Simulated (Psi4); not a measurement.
**HF/3-21G run of C2H3N3 (1H-1,2,4-triazole)**

What is the energy change on altering one bond length of C2H3N3 (1H-1,2,4-triazole) at HF/3-21G? 

The results are computed with Psi4 1.11.

## Step 1: The molecule

C2H3N3 has 8 atoms, charge 0, and is taken as a singlet. As SMILES, `c1nc[nH]n1`. The shape is that of a PBE0-D4/def2-TZVP optimisation.

Bond lengths: C1–N2 1.355 Å, N2–C3 1.313 Å, C3–N4 1.340 Å, C1–N5 1.316 Å, N4–N5 1.340 Å, C1–H6 1.079 Å, C3–H7 1.080 Å, N4–H8 1.005 Å. Some angles: C1–N2–C3 102.7°, N2–C1–N5 115.0°, N2–C3–N4 109.8°, C3–N4–N5 110.5°, C1–N5–N4 102.0°, N2–C1–H6 123.3°, N5–C1–H6 121.6°, N2–C3–H7 126.7°, N4–C3–H7 123.6°, C3–N4–H8 129.4°.

## Step 2: Energy and forces at HF/3-21G

Input file job.in:

```
memory 2200 MB

molecule {
  0 1
  C     -0.530960     1.103010    -0.164660
  N      0.765900     0.955480     0.199070
  C      0.902380    -0.348850     0.256780
  N     -0.258410    -0.940460    -0.057820
  N     -1.193820    -0.021370    -0.332430
  H     -1.000220     2.063970    -0.309960
  H      1.798670    -0.892590     0.514800
  H     -0.483540    -1.919190    -0.105790
  symmetry c1
  no_reorient
  no_com
}

set basis 3-21G
set puream true
set e_convergence 1e-09
set d_convergence 1e-08
set scf_type pk

gradient("hf")
```

Command:

```sh
$ psi4 -n 1 job.in job.out
```

job.out:

```text
[...]
  Running in c1 symmetry.
[...]
  Nuclear repulsion =  166.512759256757988
[...]
  Multiplicity = 1
[...]
  Nalpha       = 18
  Nbeta        = 18
[...]
    Number of basis functions: 51
[...]
   @RHF iter   1:  -239.35031317757733   -1.81212e-01   6.95677e-03 ADIIS/DIIS
[...]
   @RHF iter  14:  -239.42432333664254   -7.95808e-13   3.69662e-09 DIIS
[...]
    Orbital Energies [Eh]
    ---------------------
    Doubly Occupied:
       1A    -15.591676     2A    -15.534379     3A    -15.493623
       4A    -11.271643     5A    -11.235545     6A     -1.455545
       7A     -1.221795     8A     -1.132615     9A     -0.872023
      10A     -0.838944    11A     -0.781266    12A     -0.653133
      13A     -0.643414    14A     -0.600593    15A     -0.492806
      16A     -0.441459    17A     -0.424201    18A     -0.381417
[...]
  @RHF Final Energy:  -239.42432333664254
   => Energetics <=
    Nuclear Repulsion Energy =            166.5127592567579882
    One-Electron Energy =                -653.7420132543047657
    Two-Electron Energy =                 247.8049306609042333
    Total Energy =                       -239.4243233366425443
[...]
 Multipole Moments:
 ------------------------------------------------------------------------------------
     Multipole            Electronic (a.u.)      Nuclear  (a.u.)        Total (a.u.)
 ------------------------------------------------------------------------------------
 L = 1.  Multiply by 2.5417464519 to convert [e a0] to [Debye]
 Dipole X            :          4.5320771           -4.2724440            0.2596331
 Dipole Y            :         -8.2591916            7.0537807           -1.2054108
 Dipole Z            :          1.3878243           -1.2972781            0.0905462
 Magnitude           :                                                    1.2363751
[...]
  -Total Gradient:
     Atom            X                  Y                   Z
    ------   -----------------  -----------------  -----------------
       1        0.033343784808    -0.031344247212     0.009759423475
       2       -0.005048908436     0.010400071254    -0.001555687167
       3       -0.026234302695     0.011456556579    -0.007491333853
       4       -0.017934640176     0.047043482324    -0.005706223643
       5        0.015149124468    -0.031370213182     0.004698181636
       6       -0.006589340769     0.012047829266    -0.002017777403
       7        0.010541912676    -0.007086201089     0.003044390903
       8       -0.003227629875    -0.011147277939    -0.000730973947
[...]
```

Wall time 1.8 s (1 thread of Intel Xeon 6975P-C (Granite Rapids), shared host); peak memory 0.19 GiB.

## Step 3: The distorted shape: a single-point energy at HF/3-21G

Input file calc.dat:

```
memory 2200 mb

molecule {
  0 1
  C     -1.606468     1.755474    -0.474273
  N     -0.309608     1.607944    -0.110543
  C     -0.173128     0.303614    -0.052833
  N     -1.333918    -0.287996    -0.367433
  N     -2.269328     0.631094    -0.642043
  H     -2.075728     2.716434    -0.619573
  H      1.798670    -0.892590     0.514800
  H     -1.559048    -1.266726    -0.415403
  symmetry c1
}

set {
  basis         3-21G
  puream        true
  e_convergence 1e-09
  d_convergence 1e-08
  scf_type      pk
}

energy_value, wavefunction = energy('scf', return_wfn=True)
oeprop(wavefunction, 'DIPOLE', 'WIBERG_LOWDIN_INDICES', 'LOWDIN_CHARGES')
print_variables()
```

Command:

```sh
$ psi4 calc.dat calc.out -n 1
```

calc.out:

```text
[...]
  Running in c1 symmetry.
[...]
  Nuclear repulsion =  162.975303606750941
[...]
  Multiplicity = 1
[...]
  Nalpha       = 18
  Nbeta        = 18
[...]
    Number of basis functions: 51
[...]
   @RHF iter   1:  -239.09952703446447   -2.96267e-01   7.00132e-03 DIIS/ADIIS
[...]
   @RHF iter  14:  -239.18589312150243   -1.16529e-12   6.09959e-09 DIIS
[...]
    Orbital Energies [Eh]
    ---------------------
    Doubly Occupied:
       1A    -15.602625     2A    -15.542921     3A    -15.506903
       4A    -11.327843     5A    -11.249147     6A     -1.467049
       7A     -1.232752     8A     -1.135387     9A     -0.868378
      10A     -0.843431    11A     -0.735017    12A     -0.661766
      13A     -0.630711    14A     -0.516042    15A     -0.453328
      16A     -0.434797    17A     -0.388670    18A     -0.388380
[...]
  @RHF Final Energy:  -239.18589312150243
   => Energetics <=
    Nuclear Repulsion Energy =            162.9753036067509413
    One-Electron Energy =                -646.3520975269291284
    Two-Electron Energy =                 244.1909007986757842
    Total Energy =                       -239.1858931215024313
[...]
 Multipole Moments:
 ------------------------------------------------------------------------------------
     Multipole            Electronic (a.u.)      Nuclear  (a.u.)        Total (a.u.)
 ------------------------------------------------------------------------------------
 L = 1.  Multiply by 2.5417464519 to convert [e a0] to [Debye]
 Dipole X            :         -1.2830176            1.4578676            0.1748500
 Dipole Y            :          0.4790369           -1.6193221           -1.1402853
 Dipole Z            :         -0.3648318            0.4307688            0.0659370
 Magnitude           :                                                    1.1554958
[...]
```

It took 1.6 s on 1 thread of Intel Xeon 6975P-C (Granite Rapids), shared host; peak memory 0.19 GiB.

## Step 4: Summary of results

At HF/3-21G:

| quantity | value |
| --- | --- |
| first shape: total energy | -239.42432 Eh |
| first shape: dipole moment | 3.14 D |
| first shape: HOMO energy | -10.38 eV |
| first shape: LUMO energy | 4.54 eV |
| first shape: HOMO–LUMO gap | 14.92 eV |
| first shape: largest force on an atom | 2.605 eV/Å |
| distorted shape: total energy | -239.18589 Eh |
| distorted shape: dipole moment | 2.94 D |
| distorted shape: HOMO energy | -10.57 eV |
| distorted shape: LUMO energy | -0.86 eV |
| distorted shape: HOMO–LUMO gap | 9.71 eV |
| energy change with the C3–H7 bond stretched from 1.080 to 2.375 Å | 6.488 eV |

What this shows: One bond (distorted shape) is far stretched, which a spin-restricted single reference describes badly; a broken-symmetry solution may lie lower. With the C3–H7 bond stretched from 1.080 to 2.375 Å the energy rises by 6.49 eV (626 kJ/mol). The first shape isn't relaxed at this level, so the change isn't measured from a minimum. A restricted reference can't describe the breaking bond well at this length. The largest force (first shape) is 2.61 eV/Å: the shape isn't a stationary point for this species at this level.
